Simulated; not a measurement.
# HO−: the potential curve near its minimum, part 2 of 3

Aim: the potential curve near its minimum, for HO−, with the cost of each level. Charge -1.

Gaussian bases. The steps go on from the part before.

### Step 23. Bond length 0.9422 Å, r2SCAN-D4/def2-QZVPPD

Input file input.yaml:

```yaml
crystal:
  periodic: [false, false, false]
  atoms:
    - { symbol: O, position_ang: [0.0, 0.0, 0.0] }
    - { symbol: H, position_ang: [0.0, 0.0, 0.9422] }
total_charge: -1
basis:
  gaussian: { orbitals: def2-QZVPPD.json }
hamiltonian:
  xc: r2scan
  dispersion: d4
```

Started as:

```
dft run input.yaml --threads 1 --pin off --max-ram 2560MiB --backend cpu --events-out ev --progress --plain --runs-dir out
```

The log of the run, shortened:

```text
Warning: RAYON_NUM_THREADS=1 ignored (pool sized by the plan → 1); use --threads N
[...]
Functional definition: r2SCAN
[...]
275 factors; their error is unknown
[...]
mean field -2062.50881587 eV, -75.7958009646 hartree, gradient 8.8e-5 eV, S^2 0.000000; 0 other end points of the search recorded, 0 dependent functions left out
reference -2062.50882538 eV, -75.7958013141 hartree; 5, 5 occupied and 94, 94 virtual orbitals, 275 factors
Total energy: -2062.50989093 eV, -75.7958404724 hartree
```

Wall time 0.3 s (1 thread of AMD EPYC 9R45 (Zen 5), shared host); peak memory 0.11 GiB.

### Step 24. Bond length 0.9615 Å, r2SCAN-D4/def2-QZVPPD

Changes to input.yaml since step 23:

```diff
@@ -4,3 +4,3 @@
     - { symbol: O, position_ang: [0.0, 0.0, 0.0] }
-    - { symbol: H, position_ang: [0.0, 0.0, 0.9422] }
+    - { symbol: H, position_ang: [0.0, 0.0, 0.9615] }
 total_charge: -1
```

Started as:

```
dft run input.yaml --threads 1 --pin off --max-ram 2560MiB --backend cpu --events-out ev --progress --plain --runs-dir out
```

The log of the run, shortened:

```text
Warning: RAYON_NUM_THREADS=1 ignored (pool sized by the plan → 1); use --threads N
[...]
Functional definition: r2SCAN
[...]
275 factors; their error is unknown
[...]
mean field -2062.52114189 eV, -75.7962539375 hartree, gradient 3.5e-5 eV, S^2 0.000000; 0 other end points of the search recorded, 0 dependent functions left out
reference -2062.52115141 eV, -75.7962542874 hartree; 5, 5 occupied and 94, 94 virtual orbitals, 275 factors
Total energy: -2062.52224564 eV, -75.7962944996 hartree
```

Run time: 0.31 s. Hardware: 1 thread of AMD EPYC 9R45 (Zen 5), shared host; peak memory 0.12 GiB.

### Step 25. Bond length 0.9855 Å, r2SCAN-D4/def2-QZVPPD

Changes to input.yaml since step 24:

```diff
@@ -4,3 +4,3 @@
     - { symbol: O, position_ang: [0.0, 0.0, 0.0] }
-    - { symbol: H, position_ang: [0.0, 0.0, 0.9615] }
+    - { symbol: H, position_ang: [0.0, 0.0, 0.9855] }
 total_charge: -1
```

Started as:

```
dft run input.yaml --threads 1 --pin off --max-ram 2560MiB --backend cpu --events-out ev --progress --plain --runs-dir out
```

The log of the run, shortened:

```text
Warning: RAYON_NUM_THREADS=1 ignored (pool sized by the plan → 1); use --threads N
[...]
Functional definition: r2SCAN
[...]
275 factors; their error is unknown
[...]
mean field -2062.51062708 eV, -75.7958675252 hartree, gradient 5.4e-5 eV, S^2 0.000000; 0 other end points of the search recorded, 0 dependent functions left out
reference -2062.51063662 eV, -75.7958678758 hartree; 5, 5 occupied and 94, 94 virtual orbitals, 275 factors
Total energy: -2062.51176606 eV, -75.7959093820 hartree
```

It took 0.31 s on 1 thread of AMD EPYC 9R45 (Zen 5), shared host; peak memory 0.11 GiB.

### Step 26. Bond length 1.0143 Å, r2SCAN-D4/def2-QZVPPD

Changes to input.yaml since step 25:

```diff
@@ -4,3 +4,3 @@
     - { symbol: O, position_ang: [0.0, 0.0, 0.0] }
-    - { symbol: H, position_ang: [0.0, 0.0, 0.9855] }
+    - { symbol: H, position_ang: [0.0, 0.0, 1.0143] }
 total_charge: -1
```

Started as:

```
dft run input.yaml --threads 1 --pin off --max-ram 2560MiB --backend cpu --events-out ev --progress --plain --runs-dir out
```

The log of the run, shortened:

```text
Warning: RAYON_NUM_THREADS=1 ignored (pool sized by the plan → 1); use --threads N
[...]
Functional definition: r2SCAN
[...]
275 factors; their error is unknown
[...]
mean field -2062.46616024 eV, -75.7942333990 hartree, gradient 7.9e-5 eV, S^2 0.000000; 0 other end points of the search recorded, 0 dependent functions left out
reference -2062.46616980 eV, -75.7942337505 hartree; 5, 5 occupied and 94, 94 virtual orbitals, 275 factors
Total energy: -2062.46734083 eV, -75.7942767849 hartree
```

Wall time 0.31 s (1 thread of AMD EPYC 9R45 (Zen 5), shared host); peak memory 0.11 GiB.

### Step 27. Bond length 1.048 Å, r2SCAN-D4/def2-QZVPPD

Changes to input.yaml since step 26:

```diff
@@ -4,3 +4,3 @@
     - { symbol: O, position_ang: [0.0, 0.0, 0.0] }
-    - { symbol: H, position_ang: [0.0, 0.0, 1.0143] }
+    - { symbol: H, position_ang: [0.0, 0.0, 1.048] }
 total_charge: -1
```

Started as:

```
dft run input.yaml --threads 1 --pin off --max-ram 2560MiB --backend cpu --events-out ev --progress --plain --runs-dir out
```

The log of the run, shortened:

```text
Warning: RAYON_NUM_THREADS=1 ignored (pool sized by the plan → 1); use --threads N
[...]
Functional definition: r2SCAN
[...]
275 factors; their error is unknown
[...]
mean field -2062.37841126 eV, -75.7910086834 hartree, gradient 7.6e-5 eV, S^2 0.000000; 0 other end points of the search recorded, 0 dependent functions left out
reference -2062.37842086 eV, -75.7910090361 hartree; 5, 5 occupied and 94, 94 virtual orbitals, 275 factors
Total energy: -2062.37963979 eV, -75.7910538311 hartree
```

Wall time 0.32 s (1 thread of AMD EPYC 9R45 (Zen 5), shared host); peak memory 0.11 GiB.

### Step 28. Bond length 1.0961 Å, r2SCAN-D4/def2-QZVPPD

Changes to input.yaml since step 27:

```diff
@@ -4,3 +4,3 @@
     - { symbol: O, position_ang: [0.0, 0.0, 0.0] }
-    - { symbol: H, position_ang: [0.0, 0.0, 1.048] }
+    - { symbol: H, position_ang: [0.0, 0.0, 1.0961] }
 total_charge: -1
```

Started as:

```
dft run input.yaml --threads 1 --pin off --max-ram 2560MiB --backend cpu --events-out ev --progress --plain --runs-dir out
```

The log of the run, shortened:

```text
Warning: RAYON_NUM_THREADS=1 ignored (pool sized by the plan → 1); use --threads N
[...]
Functional definition: r2SCAN
[...]
275 factors; their error is unknown
[...]
mean field -2062.20272481 eV, -75.7845523257 hartree, gradient 7.8e-5 eV, S^2 0.000000; 0 other end points of the search recorded, 0 dependent functions left out
reference -2062.20273446 eV, -75.7845526802 hartree; 5, 5 occupied and 94, 94 virtual orbitals, 275 factors
Total energy: -2062.20402214 eV, -75.7846000015 hartree
```

Wall time 0.31 s (1 thread of AMD EPYC 9R45 (Zen 5), shared host); peak memory 0.11 GiB.

### Step 29. Bond length 0.8461 Å, B3LYP-D4/def2-QZVPPD

Input file input.yaml:

```yaml
crystal:
  periodic: [false, false, false]
  atoms:
    - { symbol: O, position_ang: [0.0, 0.0, 0.0] }
    - { symbol: H, position_ang: [0.0, 0.0, 0.8461] }
total_charge: -1
basis:
  gaussian: { orbitals: def2-QZVPPD.json }
hamiltonian:
  xc: { name: B3LYP }
  dispersion: d4
```

Started as:

```
dft run input.yaml --threads 1 --pin off --max-ram 2560MiB --backend cpu --events-out ev --progress --plain --runs-dir out
```

The log of the run, shortened:

```text
Warning: RAYON_NUM_THREADS=1 ignored (pool sized by the plan → 1); use --threads N
[...]
Functional definition: B3LYP
[...]
275 factors; their error is unknown
[...]
mean field -2063.35345867 eV, -75.8268410151 hartree, gradient 7.2e-5 eV, S^2 0.000000; 0 other end points of the search recorded, 0 dependent functions left out
reference -2063.35361168 eV, -75.8268466381 hartree; 5, 5 occupied and 94, 94 virtual orbitals, 275 factors
Total energy: -2063.35973241 eV, -75.8270715706 hartree
```

It took 0.17 s on 1 thread of AMD EPYC 9R45 (Zen 5), shared host; peak memory 0.11 GiB.

### Step 30. Bond length 0.8846 Å, B3LYP-D4/def2-QZVPPD

Changes to input.yaml since step 29:

```diff
@@ -4,3 +4,3 @@
     - { symbol: O, position_ang: [0.0, 0.0, 0.0] }
-    - { symbol: H, position_ang: [0.0, 0.0, 0.8461] }
+    - { symbol: H, position_ang: [0.0, 0.0, 0.8846] }
 total_charge: -1
```

Started as:

```
dft run input.yaml --threads 1 --pin off --max-ram 2560MiB --backend cpu --events-out ev --progress --plain --runs-dir out
```

The log of the run, shortened:

```text
Warning: RAYON_NUM_THREADS=1 ignored (pool sized by the plan → 1); use --threads N
[...]
Functional definition: B3LYP
[...]
275 factors; their error is unknown
[...]
mean field -2063.62400817 eV, -75.8367835258 hartree, gradient 8.0e-5 eV, S^2 0.000000; 0 other end points of the search recorded, 0 dependent functions left out
reference -2063.62416133 eV, -75.8367891540 hartree; 5, 5 occupied and 94, 94 virtual orbitals, 275 factors
Total energy: -2063.63067712 eV, -75.8370286050 hartree
```

Wall time 0.17 s (1 thread of AMD EPYC 9R45 (Zen 5), shared host); peak memory 0.1 GiB.

### Step 31. Bond length 0.9182 Å, B3LYP-D4/def2-QZVPPD

Changes to input.yaml since step 30:

```diff
@@ -4,3 +4,3 @@
     - { symbol: O, position_ang: [0.0, 0.0, 0.0] }
-    - { symbol: H, position_ang: [0.0, 0.0, 0.8846] }
+    - { symbol: H, position_ang: [0.0, 0.0, 0.9182] }
 total_charge: -1
```

Started as:

```
dft run input.yaml --threads 1 --pin off --max-ram 2560MiB --backend cpu --events-out ev --progress --plain --runs-dir out
```

The log of the run, shortened:

```text
Warning: RAYON_NUM_THREADS=1 ignored (pool sized by the plan → 1); use --threads N
[...]
Functional definition: B3LYP
[...]
275 factors; their error is unknown
[...]
mean field -2063.75482090 eV, -75.8415908050 hartree, gradient 6.9e-6 eV, S^2 0.000000; 0 other end points of the search recorded, 0 dependent functions left out
reference -2063.75497438 eV, -75.8415964449 hartree; 5, 5 occupied and 94, 94 virtual orbitals, 275 factors
Total energy: -2063.76183080 eV, -75.8418484140 hartree
```

Wall time 0.19 s (1 thread of AMD EPYC 9R45 (Zen 5), shared host); peak memory 0.11 GiB.

### Step 32. Bond length 0.9422 Å, B3LYP-D4/def2-QZVPPD

Changes to input.yaml since step 31:

```diff
@@ -4,3 +4,3 @@
     - { symbol: O, position_ang: [0.0, 0.0, 0.0] }
-    - { symbol: H, position_ang: [0.0, 0.0, 0.9182] }
+    - { symbol: H, position_ang: [0.0, 0.0, 0.9422] }
 total_charge: -1
```

Started as:

```
dft run input.yaml --threads 1 --pin off --max-ram 2560MiB --backend cpu --events-out ev --progress --plain --runs-dir out
```

The log of the run, shortened:

```text
Warning: RAYON_NUM_THREADS=1 ignored (pool sized by the plan → 1); use --threads N
[...]
Functional definition: B3LYP
[...]
275 factors; their error is unknown
[...]
mean field -2063.80008250 eV, -75.8432541378 hartree, gradient 6.2e-5 eV, S^2 0.000000; 0 other end points of the search recorded, 0 dependent functions left out
reference -2063.80023632 eV, -75.8432597907 hartree; 5, 5 occupied and 94, 94 virtual orbitals, 275 factors
Total energy: -2063.80733283 eV, -75.8435205825 hartree
```

Wall time 0.2 s (1 thread of AMD EPYC 9R45 (Zen 5), shared host); peak memory 0.11 GiB.

### Step 33. Bond length 0.9615 Å, B3LYP-D4/def2-QZVPPD

Changes to input.yaml since step 32:

```diff
@@ -4,3 +4,3 @@
     - { symbol: O, position_ang: [0.0, 0.0, 0.0] }
-    - { symbol: H, position_ang: [0.0, 0.0, 0.9422] }
+    - { symbol: H, position_ang: [0.0, 0.0, 0.9615] }
 total_charge: -1
```

Started as:

```
dft run input.yaml --threads 1 --pin off --max-ram 2560MiB --backend cpu --events-out ev --progress --plain --runs-dir out
```

The log of the run, shortened:

```text
Warning: RAYON_NUM_THREADS=1 ignored (pool sized by the plan → 1); use --threads N
[...]
Functional definition: B3LYP
[...]
275 factors; their error is unknown
[...]
mean field -2063.81214247 eV, -75.8436973335 hartree, gradient 8.6e-5 eV, S^2 0.000000; 0 other end points of the search recorded, 0 dependent functions left out
reference -2063.81229665 eV, -75.8437029997 hartree; 5, 5 occupied and 94, 94 virtual orbitals, 275 factors
Total energy: -2063.81958394 eV, -75.8439708027 hartree
```

Run time: 0.18 s. Hardware: 1 thread of AMD EPYC 9R45 (Zen 5), shared host; peak memory 0.11 GiB.

### Step 34. Bond length 0.9855 Å, B3LYP-D4/def2-QZVPPD

Changes to input.yaml since step 33:

```diff
@@ -4,3 +4,3 @@
     - { symbol: O, position_ang: [0.0, 0.0, 0.0] }
-    - { symbol: H, position_ang: [0.0, 0.0, 0.9615] }
+    - { symbol: H, position_ang: [0.0, 0.0, 0.9855] }
 total_charge: -1
```

Started as:

```
dft run input.yaml --threads 1 --pin off --max-ram 2560MiB --backend cpu --events-out ev --progress --plain --runs-dir out
```

The log of the run, shortened:

```text
Warning: RAYON_NUM_THREADS=1 ignored (pool sized by the plan → 1); use --threads N
[...]
Functional definition: B3LYP
[...]
275 factors; their error is unknown
[...]
mean field -2063.80131164 eV, -75.8432993079 hartree, gradient 1.4e-5 eV, S^2 0.000000; 0 other end points of the search recorded, 0 dependent functions left out
reference -2063.80146636 eV, -75.8433049940 hartree; 5, 5 occupied and 94, 94 virtual orbitals, 275 factors
Total energy: -2063.80898784 eV, -75.8435814032 hartree
```

Run time: 0.19 s. Hardware: 1 thread of AMD EPYC 9R45 (Zen 5), shared host; peak memory 0.11 GiB.

### Step 35. Bond length 1.0143 Å, B3LYP-D4/def2-QZVPPD

Changes to input.yaml since step 34:

```diff
@@ -4,3 +4,3 @@
     - { symbol: O, position_ang: [0.0, 0.0, 0.0] }
-    - { symbol: H, position_ang: [0.0, 0.0, 0.9855] }
+    - { symbol: H, position_ang: [0.0, 0.0, 1.0143] }
 total_charge: -1
```

Started as:

```
dft run input.yaml --threads 1 --pin off --max-ram 2560MiB --backend cpu --events-out ev --progress --plain --runs-dir out
```

The log of the run, shortened:

```text
Warning: RAYON_NUM_THREADS=1 ignored (pool sized by the plan → 1); use --threads N
[...]
Functional definition: B3LYP
[...]
275 factors; their error is unknown
[...]
mean field -2063.75650445 eV, -75.8416526741 hartree, gradient 1.7e-5 eV, S^2 0.000000; 0 other end points of the search recorded, 0 dependent functions left out
reference -2063.75665996 eV, -75.8416583890 hartree; 5, 5 occupied and 94, 94 virtual orbitals, 275 factors
Total energy: -2063.76445794 eV, -75.8419449595 hartree
```

Wall time 0.19 s (1 thread of AMD EPYC 9R45 (Zen 5), shared host); peak memory 0.11 GiB.

### Step 36. Bond length 1.048 Å, B3LYP-D4/def2-QZVPPD

Changes to input.yaml since step 35:

```diff
@@ -4,3 +4,3 @@
     - { symbol: O, position_ang: [0.0, 0.0, 0.0] }
-    - { symbol: H, position_ang: [0.0, 0.0, 1.0143] }
+    - { symbol: H, position_ang: [0.0, 0.0, 1.048] }
 total_charge: -1
```

Started as:

```
dft run input.yaml --threads 1 --pin off --max-ram 2560MiB --backend cpu --events-out ev --progress --plain --runs-dir out
```

The log of the run, shortened:

```text
Warning: RAYON_NUM_THREADS=1 ignored (pool sized by the plan → 1); use --threads N
[...]
Functional definition: B3LYP
[...]
275 factors; their error is unknown
[...]
mean field -2063.66844610 eV, -75.8384165896 hartree, gradient 2.2e-5 eV, S^2 0.000000; 0 other end points of the search recorded, 0 dependent functions left out
reference -2063.66860271 eV, -75.8384223446 hartree; 5, 5 occupied and 94, 94 virtual orbitals, 275 factors
Total energy: -2063.67671907 eV, -75.8387206154 hartree
```

It took 0.19 s on 1 thread of AMD EPYC 9R45 (Zen 5), shared host; peak memory 0.11 GiB.

### Step 37. Bond length 1.0961 Å, B3LYP-D4/def2-QZVPPD

Changes to input.yaml since step 36:

```diff
@@ -4,3 +4,3 @@
     - { symbol: O, position_ang: [0.0, 0.0, 0.0] }
-    - { symbol: H, position_ang: [0.0, 0.0, 1.048] }
+    - { symbol: H, position_ang: [0.0, 0.0, 1.0961] }
 total_charge: -1
```

Started as:

```
dft run input.yaml --threads 1 --pin off --max-ram 2560MiB --backend cpu --events-out ev --progress --plain --runs-dir out
```

The log of the run, shortened:

```text
Warning: RAYON_NUM_THREADS=1 ignored (pool sized by the plan → 1); use --threads N
[...]
Functional definition: B3LYP
[...]
275 factors; their error is unknown
[...]
mean field -2063.49257221 eV, -75.8319533432 hartree, gradient 1.6e-5 eV, S^2 0.000000; 0 other end points of the search recorded, 0 dependent functions left out
reference -2063.49273064 eV, -75.8319591653 hartree; 5, 5 occupied and 94, 94 virtual orbitals, 275 factors
Total energy: -2063.50130356 eV, -75.8322742144 hartree
```

It took 0.18 s on 1 thread of AMD EPYC 9R45 (Zen 5), shared host; peak memory 0.11 GiB.

### Step 38. Bond length 0.8461 Å, CCSD(T)/def2-QZVPPD

Input file input.yaml:

```yaml
crystal:
  periodic: [false, false, false]
  atoms:
    - { symbol: O, position_ang: [0.0, 0.0, 0.0] }
    - { symbol: H, position_ang: [0.0, 0.0, 0.8461] }
total_charge: -1
basis:
  gaussian: { orbitals: def2-QZVPPD.json }
correlation:
  method: ccsd_t
```

Started as:

```
dft run input.yaml --threads 1 --pin off --max-ram 2560MiB --backend cpu --events-out ev --progress --plain --runs-dir out
```

The log of the run, shortened:

```text
Warning: RAYON_NUM_THREADS=1 ignored (pool sized by the plan → 1); use --threads N
[...]
Functional definition: HF
[...]
583 factors; integrals over basis functions are off by at most 1.2e-3 eV
[...]
mean field -2051.90350253 eV, -75.4060628876 hartree, gradient 2.3e-6 eV, S^2 0.000000; 0 other end points of the search recorded, 0 dependent functions left out
1 core orbitals not correlated: weight in the atoms' cores, before any rotation towards them, 1.000 or more for the frozen orbitals, at most 0.000 for the correlated occupied ones
reference -2051.90350253 eV, -75.4060628876 hartree; 4, 4 occupied and 94, 94 virtual orbitals, 583 factors
second order -8.12380291 eV of doubles, -0.00000000 eV of singles
cycle   1  -7.70762457 eV  change    4.2e-1 eV  update   9.5e-2
[...]
cycle  11  -7.95823660 eV  change    8.7e-6 eV  update   3.6e-6
perturbative correction -0.33324644 eV, -0.0122465810 hartree
Total energy: -2060.19498557 eV, -75.7107692693 hartree
```

Wall time 0.83 s (1 thread of AMD EPYC 9R45 (Zen 5), shared host); peak memory 0.28 GiB.

### Step 39. Bond length 0.8846 Å, CCSD(T)/def2-QZVPPD

Changes to input.yaml since step 38:

```diff
@@ -4,3 +4,3 @@
     - { symbol: O, position_ang: [0.0, 0.0, 0.0] }
-    - { symbol: H, position_ang: [0.0, 0.0, 0.8461] }
+    - { symbol: H, position_ang: [0.0, 0.0, 0.8846] }
 total_charge: -1
```

Started as:

```
dft run input.yaml --threads 1 --pin off --max-ram 2560MiB --backend cpu --events-out ev --progress --plain --runs-dir out
```

The log of the run, shortened:

```text
Warning: RAYON_NUM_THREADS=1 ignored (pool sized by the plan → 1); use --threads N
[...]
Functional definition: HF
[...]
585 factors; integrals over basis functions are off by at most 1.1e-3 eV
[...]
mean field -2052.13163479 eV, -75.4144465937 hartree, gradient 2.2e-6 eV, S^2 0.000000; 0 other end points of the search recorded, 0 dependent functions left out
1 core orbitals not correlated: weight in the atoms' cores, before any rotation towards them, 1.000 or more for the frozen orbitals, at most 0.000 for the correlated occupied ones
reference -2052.13163479 eV, -75.4144465937 hartree; 4, 4 occupied and 94, 94 virtual orbitals, 585 factors
second order -8.17370498 eV of doubles, -0.00000000 eV of singles
cycle   1  -7.73399589 eV  change    4.4e-1 eV  update   9.7e-2
[...]
cycle  11  -7.99647593 eV  change    8.9e-6 eV  update   3.8e-6
perturbative correction -0.34065401 eV, -0.0125188039 hartree
Total energy: -2060.46876473 eV, -75.7208304678 hartree
```

Run time: 0.83 s. Hardware: 1 thread of AMD EPYC 9R45 (Zen 5), shared host; peak memory 0.28 GiB.

### Step 40. Bond length 0.9182 Å, CCSD(T)/def2-QZVPPD

Changes to input.yaml since step 39:

```diff
@@ -4,3 +4,3 @@
     - { symbol: O, position_ang: [0.0, 0.0, 0.0] }
-    - { symbol: H, position_ang: [0.0, 0.0, 0.8846] }
+    - { symbol: H, position_ang: [0.0, 0.0, 0.9182] }
 total_charge: -1
```

Started as:

```
dft run input.yaml --threads 1 --pin off --max-ram 2560MiB --backend cpu --events-out ev --progress --plain --runs-dir out
```

The log of the run, shortened:

```text
Warning: RAYON_NUM_THREADS=1 ignored (pool sized by the plan → 1); use --threads N
[...]
Functional definition: HF
[...]
588 factors; integrals over basis functions are off by at most 7.4e-4 eV
[...]
mean field -2052.22421766 eV, -75.4178489514 hartree, gradient 2.2e-6 eV, S^2 0.000000; 0 other end points of the search recorded, 0 dependent functions left out
1 core orbitals not correlated: weight in the atoms' cores, before any rotation towards them, 1.000 or more for the frozen orbitals, at most 0.000 for the correlated occupied ones
reference -2052.22421766 eV, -75.4178489514 hartree; 4, 4 occupied and 94, 94 virtual orbitals, 588 factors
second order -8.21657487 eV of doubles, -0.00000000 eV of singles
cycle   1  -7.75678838 eV  change    4.6e-1 eV  update   1.0e-1
[...]
cycle  11  -8.03032969 eV  change    9.2e-6 eV  update   4.0e-6
perturbative correction -0.34718821 eV, -0.0127589312 hartree
Total energy: -2060.60173555 eV, -75.7257170555 hartree
```

It took 0.84 s on 1 thread of AMD EPYC 9R45 (Zen 5), shared host; peak memory 0.28 GiB.

### Step 41. Bond length 0.9422 Å, CCSD(T)/def2-QZVPPD

Changes to input.yaml since step 40:

```diff
@@ -4,3 +4,3 @@
     - { symbol: O, position_ang: [0.0, 0.0, 0.0] }
-    - { symbol: H, position_ang: [0.0, 0.0, 0.9182] }
+    - { symbol: H, position_ang: [0.0, 0.0, 0.9422] }
 total_charge: -1
```

Started as:

```
dft run input.yaml --threads 1 --pin off --max-ram 2560MiB --backend cpu --events-out ev --progress --plain --runs-dir out
```

The log of the run, shortened:

```text
Warning: RAYON_NUM_THREADS=1 ignored (pool sized by the plan → 1); use --threads N
[...]
Functional definition: HF
[...]
586 factors; integrals over basis functions are off by at most 1.3e-3 eV
[...]
mean field -2052.24176026 eV, -75.4184936301 hartree, gradient 2.3e-6 eV, S^2 0.000000; 0 other end points of the search recorded, 0 dependent functions left out
1 core orbitals not correlated: weight in the atoms' cores, before any rotation towards them, 1.000 or more for the frozen orbitals, at most 0.000 for the correlated occupied ones
reference -2052.24176026 eV, -75.4184936301 hartree; 4, 4 occupied and 94, 94 virtual orbitals, 586 factors
second order -8.24644400 eV of doubles, -0.00000000 eV of singles
cycle   1  -7.77280382 eV  change    4.7e-1 eV  update   1.0e-1
[...]
cycle  11  -8.05463314 eV  change    9.4e-6 eV  update   4.1e-6
perturbative correction -0.35186251 eV, -0.0129307086 hartree
Total energy: -2060.64825591 eV, -75.7274266471 hartree
```

Wall time 0.84 s (1 thread of AMD EPYC 9R45 (Zen 5), shared host); peak memory 0.28 GiB.

(Continued in part 3 of 3.)
